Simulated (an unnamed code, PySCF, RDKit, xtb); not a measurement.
**Solving CH4NaSi−, step by step**

Task: start from the formula CH4NaSi− (charge -1), draw up candidate structures, narrow them down in stages, and characterise the one that lies lowest at 298.15 K.

Plan: many cheap relaxations first (GFN2-xTB), then density-functional screening, relaxation at r2SCAN-D4/def2-SVPD, vibrations and a final energy. The numbers are computed, not measured.

3 further runs of the same task are left out: 3 set aside as unsound or not needed.

### 1 Drawing up candidates

A program enumerates the bonding patterns with one Lewis structure each (two rings at most, one unusual centre or charged pair), with their diastereomers. O–O, O–halogen and N–halogen bonds and N–N–N chains are not drawn. That gives 14 candidates.

| label | SMILES | spin |
| --- | --- | --- |
| c050 | [NaH-][CH]=[SiH2] | singlet |
| c151 | [CH2-][SiH2][Na] | singlet |
| c190 | [CH3][Na-][SiH] | singlet |
| c211 | [Na][CH-][SiH3] | singlet |
| c236 | C[Si][NaH-] | singlet |
| c325 | [CH2]1[Na-][SiH2]1 | singlet |
| c365 | [CH3][Na-][SiH] | triplet |
| c380 | C[Si][NaH-] | triplet |
| c524 | [NaH-][CH2][SiH] | singlet |
| c526 | [NaH-][CH2][SiH] | triplet |
| c599 | C=[SiH][NaH-] | singlet |
| c734 | [CH2-][Na-][SiH2+] | singlet |
| c813 | C[SiH-][Na] | singlet |
| c897 | [Na][CH2][SiH2-] | singlet |

Candidates are built by distance geometry, with a force field where one applies, in up to four conformers (letters a to d). 6 starts with atoms placed at random are added, to find patterns that the rules miss.

### 2 Cheap relaxation of all starts

All 20 starts are relaxed the same way. One of them, c637 (atoms placed at random), in full:

The input, start.xyz:

```xyz
7
c637
C     -1.428480    -0.474550     1.603190
Na     0.940270    -0.784150     0.497370
Si    -0.896130     0.801450    -1.017940
H     -0.535180    -1.493990     0.965160
H     -1.604700     1.581780     0.108110
H      0.163920     0.191960     1.851660
H      0.018570    -1.355080    -1.340640
```

The run is started by

```
$ xtb start.xyz --gfn 2 --opt --chrg -1
```

Standard output, cut to the lines that bear on the results:

```text
* xtb version 6.7.1
[...]
          :  # basis functions                  22          :
[...]
          :  # electrons                        14          :
[...]
          :  Hamiltonian                  GFN2-xTB          :
[...]
          :  net charge                         -1          :
          :  unpaired electrons                  0          :
[...]
   *** convergence criteria satisfied after 36 iterations ***
[...]
   *** GEOMETRY OPTIMIZATION CONVERGED AFTER 39 ITERATIONS ***
[...]
   *** convergence criteria satisfied after 3 iterations ***
[...]
         ::                     SUMMARY                     ::
         :::::::::::::::::::::::::::::::::::::::::::::::::::::
         :: total energy              -6.238706750306 Eh    ::
         :: gradient norm              0.000946131416 Eh/a0 ::
         :: HOMO-LUMO gap              2.628436388407 eV    ::
         ::.................................................::
         :: SCC energy                -6.314485151121 Eh    ::
         :: -> isotropic ES            0.140475197081 Eh    ::
         :: -> anisotropic ES          0.008713817718 Eh    ::
         :: -> anisotropic XC          0.001193028359 Eh    ::
         :: -> dispersion             -0.006269952265 Eh    ::
         :: repulsion energy           0.075778400815 Eh    ::
         :: add. restraining           0.000000000000 Eh    ::
         :: total charge              -1.000000000000 e     ::
         :::::::::::::::::::::::::::::::::::::::::::::::::::::
[...]
         7        2.0000           -0.1128078              -3.0697 (HOMO)
         8                         -0.0162145              -0.4412 (LUMO)
[...]
     #   Z          covCN         q      C6AA      α(0)
     1   6          2.790    -0.281    35.729     9.791
     2  11          1.671     0.325    73.129    27.674
     3  14          2.589     0.120   193.167    30.504
     4   1          0.925    -0.127     6.602     4.018
     5   1          0.891    -0.305    23.575     7.599
     6   1          0.925    -0.099     5.532     3.678
     7   1          0.803    -0.632   385.533    30.845
[...]
     #   Z sym  total        # sym  WBO       # sym  WBO       # sym  WBO
 ---------------------------------------------------------------------------
     1   6      3.817 --     3      1.808     6      0.983     4      0.982
     2  11      1.095 --     7      0.576     3      0.470
     3  14      3.162 --     1      1.808     5      0.861     2      0.470
     4   1      0.984 --     1      0.982
     5   1      0.904 --     3      0.861
     6   1      0.990 --     1      0.983
     7   1      0.598 --     2      0.576
 ---------------------------------------------------------------------------
[...]
molecular dipole:
                 x           y           z       tot (Debye)
 q only:        0.324       1.124       0.152
   full:       -0.114       1.251       1.341       4.670
molecular quadrupole (traceless):
[...]
          | TOTAL ENERGY               -6.238706750306 Eh   |
          | GRADIENT NORM               0.000946131416 Eh/α |
          | HOMO-LUMO GAP               2.628436388407 eV   |
           -------------------------------------------------
[...]
```

### 3 Distinct minima at GFN2-xTB

18 of the 20 relaxations converged; 4 ended on a minimum already found. 14 distinct structures remain:

| label | start | SMILES after | spin | energy (kcal/mol) | note |
| --- | --- | --- | --- | --- | --- |
| c391 | random | [CH2][Si][NaH2] ‡ | singlet | 0.0 |  |
| c168 | random | [CH2][Si][NaH2] ‡ | singlet | 0.0 |  |
| c599a | drawn | [CH2][SiH][NaH] ‡ | singlet | 1.0 |  |
| c524a | drawn and random | [CH2][SiH][NaH] ‡ | singlet | 1.0 | bonds changed |
| c673 | random | [NaH][CH][SiH2] ‡ | singlet | 18.2 |  |
| c050a | drawn | [NaH][CH][SiH2] ‡ | singlet | 18.2 |  |
| c236a | drawn | [CH3][Si][NaH] ‡ | singlet | 20.6 |  |
| c380a | drawn | [CH3][Si][NaH] ‡ | triplet | 31.1 |  |
| c151a | drawn | [CH2]1[Na][SiH2]1 ‡ | singlet | 44.9 | bonds changed |
| c526a | drawn | [CH2][SiH][NaH] ‡ | triplet | 45.8 | bonds changed |
| c211a | drawn | [Na][CH][SiH3] ‡ | singlet | 53.2 |  |
| c190a | drawn | [CH3][Na][SiH] ‡ | singlet | 64.2 |  |
| c365a | drawn | [CH3][Na][SiH] ‡ | triplet | 73.9 |  |
| c734a | drawn | [CH2][Na][SiH2] ‡ | singlet | 93.0 |  |

‡ marks the bonded skeleton alone, with all bonds drawn single: no Lewis structure was assigned that passes a check against the bond lengths.

GFN2-xTB has no spin polarisation, so it can't rank spin states and is rough for open shells.

### 4 Single points on the low minima

A choice of the minima (the low ones first, few conformers of a pattern, up to a cap) and the lowest that fell apart get a single point at r2SCAN-D4/def2-SVPD on the tight-binding geometry, and one at HF/STO-3G for comparison. The lowest singlets are also tried as triplets at the same geometry (label ending in t). The first, c391:

The input, input.yaml:

```yaml
crystal:
  periodic: [false, false, false]
  atoms:
    - {symbol: C, position_ang: [-0.118545, -1.001442, 1.441917]}
    - {symbol: Na, position_ang: [0.974189, -0.063581, -1.410526]}
    - {symbol: Si, position_ang: [-1.196589, -0.585667, 0.111947]}
    - {symbol: H, position_ang: [0.905152, -0.185528, -3.027788]}
    - {symbol: H, position_ang: [0.555342, -0.264444, 1.852920]}
    - {symbol: H, position_ang: [-0.147033, 1.689634, -0.281726]}
    - {symbol: H, position_ang: [-0.289686, -1.853303, 2.092785]}
basis:
  gaussian: {orbitals: def2-SVPD}
total_charge: -1
hamiltonian: {xc: r2scan, dispersion: d4}
scf: {lower_state_search: off}
```

The run is started by

```
$ dft run input.yaml --threads 1 --pin off --max-ram 2610MiB --events-out events.jsonl --progress --plain --runs-dir runs
```

Standard output, cut to the lines that bear on the results:

```text
Warning: RAYON_NUM_THREADS=1 ignored (pool sized by the plan → 1); use --threads N
Functional definition: r2SCAN
  name "r2SCAN"
[...]
848 factors; their error is unknown
[...]
mean field -13385.52962228 eV, -491.9091405810 hartree, gradient 4.0e-6 eV, S^2 0.000000; 0 other end points of the search recorded, 0 dependent functions left out
reference -13385.52964972 eV, -491.9091415894 hartree; 18, 18 occupied and 76, 76 virtual orbitals, 848 factors
Total energy: -13385.58378389 eV, -491.9111309834 hartree
Checks for a lower state left out: stability, starts, cluster_reference, orbital_swaps, neighbouring_geometries, increment
```

Run time: 2.6 s. Hardware: 1 thread of Arm Neoverse V2, shared host.

Relative energies in kcal/mol, each column from its lowest structure that stays in one piece:

| label | SMILES | spin | GFN2-xTB | HF/STO-3G | r2SCAN-D4/def2-SVPD |
| --- | --- | --- | --- | --- | --- |
| c599a | [CH2][SiH][NaH] ‡ | singlet | 1.0 | 0.0 | 0.0 |
| c524a | [CH2][SiH][NaH] ‡ | singlet | 1.0 | 1.0 | 0.3 |
| c380a | [CH3][Si][NaH] ‡ | triplet | 31.1 | 2.3 | 11.1 |
| c050a | [NaH][CH][SiH2] ‡ | singlet | 18.2 | 39.7 | 23.0 |
| c673 | [NaH][CH][SiH2] ‡ | singlet | 18.2 | 40.9 | 23.4 |
| c526a | [CH2][SiH][NaH] ‡ | triplet | 45.8 | 21.4 | 31.7 |
| c236a | [CH3][Si][NaH] ‡ | singlet | 20.6 | 38.7 | 31.7 |
| c391 | [CH2][Si][NaH2] ‡ | singlet | 0.0 | 92.7 | 44.7 |
| c168 | [CH2][Si][NaH2] ‡ | singlet | 0.0 | 93.5 | 44.9 |
| c050at | [NaH][CH][SiH2] ‡ | triplet | – | – | 73.0 |

‡ marks the bonded skeleton alone, with all bonds drawn single: no Lewis structure was assigned that passes a check against the bond lengths.

### 5 Relaxing the best candidates

3 candidates are relaxed at r2SCAN-D4/def2-SVPD (chosen among the lowest in one piece, with other spins of them). The first, c599a:

The input, input.yaml:

```yaml
basis:
  gaussian:
    orbitals: def2-SVPD
crystal:
  periodic: [false, false, false]
  atoms:
    - {symbol: C, position_ang: [-1.462600, 1.082779, -0.035698]}
    - {symbol: Na, position_ang: [-0.544493, -2.160530, 0.150288]}
    - {symbol: Si, position_ang: [-0.281920, 0.263314, -1.052877]}
    - {symbol: H, position_ang: [-1.994462, 0.557025, 0.759238]}
    - {symbol: H, position_ang: [-1.745661, 2.130609, -0.110856]}
    - {symbol: H, position_ang: [0.193355, 1.365363, -2.000026]}
    - {symbol: H, position_ang: [-0.348433, -3.804975, 0.548035]}
total_charge: -1
hamiltonian:
  xc: {name: r2SCAN}
  dispersion: d4
scf:
  lower_state_search: "off"
relax:
  f_tol: 0.003
```

The run is started by

```
$ dft run input.yaml --threads 1 --pin off --max-ram 2610MiB --events-out events.jsonl --progress --plain --runs-dir runs
```

Standard output, cut to the lines that bear on the results:

```text
Warning: RAYON_NUM_THREADS=1 ignored (pool sized by the plan → 1); use --threads N
[...]
Functional definition: r2SCAN
  name "r2SCAN"
[...]
848 factors; their error is unknown
[...]
mean field -13387.48389060 eV, -491.9809586169 hartree, gradient 2.1e-6 eV, S^2 0.000000; 0 other end points of the search recorded, 0 dependent functions left out
[...]
reference -13387.48391752 eV, -491.9809596063 hartree; 18, 18 occupied and 76, 76 virtual orbitals, 848 factors
relax step   1: F+E_penalty+E_count = -13387.52361949 eV  Δ(F+E_penalty+E_count) = +0.000e0 eV  max|allowed force component| = 1.717e0 eV/Å  Δτ_max = 0.0000 Å  (15 SCF iters, accepted)
[...]
relax step   5: F+E_penalty+E_count = -13387.83799740 eV  Δ(F+E_penalty+E_count) = +2.729e-2 eV  max|allowed force component| = 6.375e-1 eV/Å  Δτ_max = 0.1953 Å  (25 SCF iters, rejected (line search))
[...]
relax step  16: F+E_penalty+E_count = -13387.91677717 eV  Δ(F+E_penalty+E_count) = -6.223e-6 eV  max|allowed force component| = 1.492e-3 eV/Å  Δτ_max = 0.0019 Å  (14 SCF iters, accepted)
Total energy: -13387.91680750 eV, -491.9968680195 hartree
Atom 0 at    -1.596019     1.477774    -0.032756 Å, force     0.000432     0.001492    -0.000987 eV/Å
Atom 1 at    -0.253071    -2.585922    -0.017244 Å, force    -0.000107     0.000245     0.000086 eV/Å
Atom 2 at    -0.548767     0.258654    -0.752807 Å, force     0.000355    -0.000396    -0.000281 eV/Å
Atom 3 at    -2.262700     1.237287     0.807372 Å, force    -0.000645    -0.000467     0.000870 eV/Å
Atom 4 at    -1.664748     2.528082    -0.349831 Å, force    -0.000043    -0.000475     0.000214 eV/Å
Atom 5 at     0.168639     1.058151    -1.859870 Å, force    -0.000090    -0.000410     0.000247 eV/Å
Atom 6 at    -0.027548    -4.540442     0.463239 Å, force     0.000099     0.000011    -0.000149 eV/Å
Dipole moment:    -0.199029     1.201190    -0.227324 e Å
Checks for a lower state left out: stability, starts, cluster_reference, orbital_swaps, neighbouring_geometries, increment
```

It took 47 s on 1 thread of Arm Neoverse V2, shared host.

Energy change by step (eV): 0.0000, -0.2410, -0.3318, -0.3417, -0.3144, -0.3574, -0.3682, -0.3785, -0.3819, -0.3870, -0.3916, -0.3923, -0.3923, -0.3817, -0.3932, -0.3932.

After the run. Bond lengths: C1–Si3 1.761 Å, Na2–Si3 2.953 Å, C1–H4 1.099 Å, C1–H5 1.099 Å, Si3–H6 1.543 Å, Na2–H7 2.025 Å. Angles: C1–Si3–Na2 128.6°, C1–Si3–H6 102.2°, Na2–Si3–H6 129.2°, Si3–C1–H4 121.4°, Si3–C1–H5 125.5°, Si3–Na2–H7 179.1°, H4–C1–H5 113.1°.

### 6 Ranking at r2SCAN-D4/def2-SVPD

| label | spin | r2SCAN-D4/def2-SVPD (kcal/mol) | r2SCAN-D4/def2-SVPD, relaxed (kcal/mol) | time | note |
| --- | --- | --- | --- | --- | --- |
| c599a | singlet | 0.0 | 0.0 | 47 s |  |
| c524a | singlet | 0.3 | 0.0 | 62 s | same minimum as c599a |
| c380a | triplet | 11.1 | 8.9 | 1.8 min |  |

c599a: Bond lengths: C1–Si3 1.761 Å, Na2–Si3 2.953 Å, C1–H4 1.099 Å, C1–H5 1.099 Å, Si3–H6 1.543 Å, Na2–H7 2.025 Å. Angles: C1–Si3–Na2 128.6°, C1–Si3–H6 102.2°, Na2–Si3–H6 129.2°, Si3–C1–H4 121.4°, Si3–C1–H5 125.5°, Si3–Na2–H7 179.1°, H4–C1–H5 113.1°.

c524a: Bond lengths: C1–Si3 1.761 Å, Na2–Si3 2.953 Å, Na2–H4 2.025 Å, C1–H5 1.099 Å, C1–H6 1.099 Å, Si3–H7 1.543 Å. Angles: C1–Si3–Na2 128.7°, C1–Si3–H7 102.2°, Na2–Si3–H7 129.1°, Si3–C1–H5 125.5°, Si3–C1–H6 121.4°, Si3–Na2–H4 179.0°, H5–C1–H6 113.1°.

c380a: Bond lengths: C1–Si3 1.958 Å, Na2–Si3 2.877 Å, C1–H4 1.105 Å, C1–H5 1.105 Å, C1–H6 1.105 Å, Na2–H7 2.028 Å. Angles: C1–Si3–Na2 142.6°, Si3–C1–H4 112.2°, Si3–C1–H5 112.2°, Si3–C1–H6 111.8°, Si3–Na2–H7 177.1°, H4–C1–H5 106.8°, H4–C1–H6 106.8°, H5–C1–H6 106.8°.

### 7 Are they minima? Harmonic frequencies

The lowest few in one piece go on as finalists. Harmonic vibrations at r2SCAN-D4/def2-SVPD test each finalist and give the zero-point energy and the thermal terms. The first, c599a:

The input, input.yaml:

```yaml
crystal:
  periodic: [false, false, false]
  atoms:
    - {symbol: C, position_ang: [-1.596019, 1.477774, -0.032756]}
    - {symbol: Na, position_ang: [-0.253071, -2.585922, -0.017244]}
    - {symbol: Si, position_ang: [-0.548767, 0.258654, -0.752807]}
    - {symbol: H, position_ang: [-2.262700, 1.237287, 0.807372]}
    - {symbol: H, position_ang: [-1.664748, 2.528082, -0.349831]}
    - {symbol: H, position_ang: [0.168639, 1.058151, -1.859870]}
    - {symbol: H, position_ang: [-0.027548, -4.540442, 0.463239]}
basis:
  gaussian:
    orbitals: def2-SVPD
total_charge: -1
phonons: {}
scf:
  lower_state_search: off
hamiltonian:
  xc: r2scan
  dispersion: d4
```

The run is started by

```
$ dft run input.yaml --threads 1 --pin off --max-ram 2610MiB --events-out events.jsonl --progress --plain --runs-dir runs
```

Standard output, cut to the lines that bear on the results:

```text
Warning: RAYON_NUM_THREADS=1 ignored (pool sized by the plan → 1); use --threads N
Functional definition: r2SCAN
  name "r2SCAN"
[...]
848 factors; their error is unknown
[...]
mean field -13387.88126626 eV, -491.9955619032 hartree, gradient 5.4e-6 eV, S^2 0.000000; 0 other end points of the search recorded, 0 dependent functions left out
[...]
reference -13387.88129635 eV, -491.9955630090 hartree; 18, 18 occupied and 76, 76 virtual orbitals, 848 factors
[...]
848 factors; their error is unknown
mean field -13387.88117906 eV, -491.9955586986 hartree, gradient 1.4e-6 eV, S^2 0.000000; 0 other end points of the search recorded, 0 dependent functions left out
[...]
reference -13387.88120915 eV, -491.9955598045 hartree; 18, 18 occupied and 76, 76 virtual orbitals, 848 factors
[...]
848 factors; their error is unknown
[...]
Total energy: -13387.91677171 eV, -491.9968667045 hartree
Atom 0 at    -1.596019     1.477774    -0.032756 Å, force     0.000743     0.000866    -0.001100 eV/Å
Atom 1 at    -0.253071    -2.585922    -0.017244 Å, force    -0.000220     0.000146     0.000251 eV/Å
Atom 2 at    -0.548767     0.258654    -0.752807 Å, force     0.000183     0.000235    -0.000325 eV/Å
Atom 3 at    -2.262700     1.237287     0.807372 Å, force    -0.000686    -0.000476     0.000918 eV/Å
Atom 4 at    -1.664748     2.528082    -0.349831 Å, force    -0.000034    -0.000547     0.000231 eV/Å
Atom 5 at     0.168639     1.058151    -1.859870 Å, force    -0.000059    -0.000308     0.000172 eV/Å
Atom 6 at    -0.027548    -4.540442     0.463239 Å, force     0.000073     0.000085    -0.000147 eV/Å
Dipole moment:    -0.199032     1.201201    -0.227325 e Å
Vibrations: 71.83 130.27 193.17 222.32 226.78 609.09 708.29 771.57 872.94 892.92 935.25 1370.90 1942.97 3060.67 3145.60 cm⁻¹, zero-point energy 0.939463 eV
Checks for a lower state left out: stability, starts, cluster_reference, orbital_swaps, neighbouring_geometries, increment
```

Run time: 1.8 min. Hardware: 1 thread of Arm Neoverse V2, shared host.

### 8 Thermal terms of the finalists

At 298.15 K and 1 atm, ideal gas, rigid rotor and harmonic oscillator:

| label | SMILES | spin | point group | lowest mode (cm⁻¹) | zero-point (kcal/mol) | G − E (kcal/mol) |
| --- | --- | --- | --- | --- | --- | --- |
| c599a | [CH2][SiH][NaH] ‡ | singlet | Cs | 72 | 21.7 | 3.0 |
| c380a | [CH3][Si][NaH] ‡ | triplet | Cs | 12 | 23.9 | 3.2 |

‡ marks the bonded skeleton alone, with all bonds drawn single: no Lewis structure was assigned that passes a check against the bond lengths.

### 9 Energies at the top level

Each finalist gets a single point at CCSD(T)/def2-SVPD + MP2/def2-TZVPPD - MP2/def2-SVPD.

c599a, CCSD(T)/def2-SVPD:

The input, input.yaml:

```yaml
crystal:
  periodic: [false, false, false]
  atoms:
    - symbol: C
      position_ang: [-1.596019, 1.477774, -0.032756]
    - symbol: Na
      position_ang: [-0.253071, -2.585922, -0.017244]
    - symbol: Si
      position_ang: [-0.548767, 0.258654, -0.752807]
    - symbol: H
      position_ang: [-2.262700, 1.237287, 0.807372]
    - symbol: H
      position_ang: [-1.664748, 2.528082, -0.349831]
    - symbol: H
      position_ang: [0.168639, 1.058151, -1.859870]
    - symbol: H
      position_ang: [-0.027548, -4.540442, 0.463239]
basis:
  gaussian:
    orbitals: def2-SVPD
total_charge: -1
correlation:
  method: ccsd_t
  frozen_orbitals: {H: 0, Na: 1, C: 1, Si: 5}
```

The run is started by

```
$ dft run input.yaml --threads 1 --pin off --max-ram 2610MiB --events-out events.jsonl --progress --plain --runs-dir runs
```

Standard output, cut to the lines that bear on the results:

```text
Warning: RAYON_NUM_THREADS=1 ignored (pool sized by the plan → 1); use --threads N
Functional definition: HF
  name "HF"
[...]
908 factors; integrals over basis functions are off by at most 1.4e-3 eV
[...]
mean field -13353.63620666 eV, -490.7370791751 hartree, gradient 9.0e-6 eV, S^2 0.000000; 0 other end points of the search recorded, 0 dependent functions left out; unrestricted orbitals would lower it
7 core orbitals not correlated: weight in the atoms' cores, before any rotation towards them, 1.000 or more for the frozen orbitals, at most 0.000 for the correlated occupied ones
reference -13353.63620666 eV, -490.7370791751 hartree; 11, 11 occupied and 76, 76 virtual orbitals, 908 factors
second order -7.82016940 eV of doubles, -0.00000000 eV of singles
cycle   1  -8.47621227 eV  change   -6.6e-1 eV  update   9.1e-2
[...]
cycle  10  -8.90337060 eV  change    2.2e-5 eV  update   1.8e-5
perturbative correction -0.36594307 eV, -0.0134481599 hartree
Total energy: -13362.90552033 eV, -491.0777201695 hartree
```

Wall time 6.3 s (1 thread of Arm Neoverse V2, shared host).

### 10 c599a at MP2/def2-TZVPPD

The input, input.yaml:

```yaml
crystal:
  periodic: [false, false, false]
  atoms:
    - {symbol: C, position_ang: [-1.596019, 1.477774, -0.032756]}
    - {symbol: Na, position_ang: [-0.253071, -2.585922, -0.017244]}
    - {symbol: Si, position_ang: [-0.548767, 0.258654, -0.752807]}
    - {symbol: H, position_ang: [-2.262700, 1.237287, 0.807372]}
    - {symbol: H, position_ang: [-1.664748, 2.528082, -0.349831]}
    - {symbol: H, position_ang: [0.168639, 1.058151, -1.859870]}
    - {symbol: H, position_ang: [-0.027548, -4.540442, 0.463239]}
basis:
  gaussian: {orbitals: def2-TZVPPD.json}
magnetization: {spin_polarized: false}
total_charge: -1
correlation: {method: mp2, frozen_orbitals: {H: 0, Na: 1, C: 1, Si: 5}}
```

The basis set def2-TZVPPD is read from a file made from the Basis Set Exchange's data (not shown).

The run is started by

```
$ dft run input.yaml --threads 1 --pin off --max-ram 2610MiB --events-out events.jsonl --progress --plain --runs-dir runs
```

Standard output:

```text
Warning: RAYON_NUM_THREADS=1 ignored (pool sized by the plan → 1); use --threads N
Functional definition: HF
  name "HF"
  exchange = exact_x
  correlation = 0
1169 factors; integrals over basis functions are off by at most 8.8e-4 eV
mean field evaluation 1: about -13357.7476 eV, gradient 1.6e1 eV
mean field evaluation 2: about -13357.7972 eV, gradient 1.6e1 eV
mean field evaluation 4: about -13359.1344 eV, gradient 2.4e0 eV
mean field evaluation 8: about -13359.1590 eV, gradient 1.6e-1 eV
mean field -13359.15924669 eV, -490.9400471526 hartree, gradient 2.3e-6 eV, S^2 0.000000; 0 other end points of the search recorded, 0 dependent functions left out; unrestricted orbitals would lower it
mean field evaluation 16: about -13359.1655 eV, gradient 3.2e0 eV
7 core orbitals not correlated: weight in the atoms' cores, before any rotation towards them, 1.000 or more for the frozen orbitals, at most 0.000 for the correlated occupied ones
reference -13359.15924669 eV, -490.9400471526 hartree; 11, 11 occupied and 170, 170 virtual orbitals, 1169 factors
second order -13.51796919 eV of doubles, -0.00000000 eV of singles
Total energy: -13372.67721589 eV, -491.4368233577 hartree
```

It took 3.9 s on 1 thread of Arm Neoverse V2, shared host.

(Part 1 of 2 ends here.)
